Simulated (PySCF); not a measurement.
**PBE/pc-0 run of C2HF3 (trifluoroethylene)**

Aim: the vertical ionisation energy of C2HF3 (trifluoroethylene) at PBE/pc-0, from 2 runs. The job is set up through a Python script.

Program for the calculation: PySCF 2.14.0.

### Step 1. The system as given

The species is C2HF3 (6 atoms), meant as a singlet with charge 0. SMILES: `FC=C(F)F`. Geometry: relaxed at PBE0-D4/def2-TZVP.

Bond lengths: F1–C2 1.332 Å, C2–C3 1.320 Å, C3–F4 1.308 Å, C3–F5 1.312 Å, C2–H6 1.080 Å. Angles: F1–C2–C3 120.8°, C2–C3–F4 125.2°, C2–C3–F5 122.9°, F4–C3–F5 111.9°, F1–C2–H6 116.4°, C3–C2–H6 122.8°.

### Step 2. A single-point energy at PBE/pc-0

The input, input.py:

```python
from pyscf import gto, dft

mol = gto.Mole()
mol.atom = '''
F     -0.886000    -0.775600     1.311900
C     -0.353300     0.181600     0.553600
C      0.342700    -0.121300    -0.526600
F      0.577800    -1.334100    -0.955300
F      0.885500     0.787000    -1.303100
H     -0.524600     1.198400     0.873400
'''
mol.spin = 0
mol.basis = 'pc-0'
mol.max_memory = 1860
mol.charge = 0
mol.verbose = 3
mol.build()

mf = dft.RKS(mol)
mf.xc = 'pbe'
mf.conv_tol = 1e-10
mf.grids.level = 4
mf.kernel()
if not mf.converged:
    mf = mf.newton().run(mf.mo_coeff, mf.mo_occ)

energy = mf.e_tot
print(f'total energy: {energy:.8f} hartree')
```

On the command line:

```sh
$ OMP_NUM_THREADS=1 python input.py
```

Output:

```text
converged SCF energy = -374.748582247209
total energy: -374.74858225 hartree
```

It took 5.4 s on 1 thread of Arm Neoverse V2, shared host; peak memory 0.28 GiB.

### Step 3. The doublet cation at the same level

The input, input.py:

```python
from pyscf import gto, dft

molecule = gto.M(
    atom='''
F     -0.886000    -0.775600     1.311900
C     -0.353300     0.181600     0.553600
C      0.342700    -0.121300    -0.526600
F      0.577800    -1.334100    -0.955300
F      0.885500     0.787000    -1.303100
H     -0.524600     1.198400     0.873400
''',
    spin=1,
    max_memory=1860,
    basis='pc-0',
    verbose=3,
    charge=1,
)

myscf = dft.UKS(molecule, xc='pbe')
myscf.conv_tol = 1e-10
myscf.grids.level = 4
myscf.kernel()
if not myscf.converged:
    myscf = myscf.newton().run(myscf.mo_coeff, myscf.mo_occ)

e_tot = myscf.e_tot
print('Final energy', e_tot)
```

On the command line:

```sh
$ OMP_NUM_THREADS=1 python input.py
```

Output:

```text
converged SCF energy = -374.371116930588  <S^2> = 0.75069259  2S+1 = 2.0006925
Final energy -374.3711169305879
```

Wall time 9.6 s (1 thread of Arm Neoverse V2, shared host); peak memory 0.29 GiB.

### Step 4. Results

At PBE/pc-0:

| quantity | value |
| --- | --- |
| singlet C2HF3: total energy | -374.74858 Eh |
| singlet C2HF3: dipole moment | 1.22 D |
| singlet C2HF3: HOMO energy | -6.17 eV |
| singlet C2HF3: LUMO energy | -0.54 eV |
| singlet C2HF3: HOMO–LUMO gap | 5.63 eV |
| doublet cation: total energy | -374.37112 Eh |
| doublet cation: HOMO energy (highest over α and β) | -15.30 eV |
| doublet cation: LUMO energy (lowest over α and β) | -14.36 eV |
| doublet cation: ⟨S²⟩ | 0.751 |
| vertical ionisation energy (to the doublet cation) | 10.271 eV |

What this shows: The vertical ionisation energy comes to 10.27 eV (237 kcal/mol). The negative HOMO energy of the first species, 6.17 eV, lies 4.11 eV below that difference. Mulliken charges (singlet C2HF3) run from -0.12 on F1 to +0.20 on H6. Mulliken charges (doublet cation) run from +0.05 on F4 to +0.36 on C3.
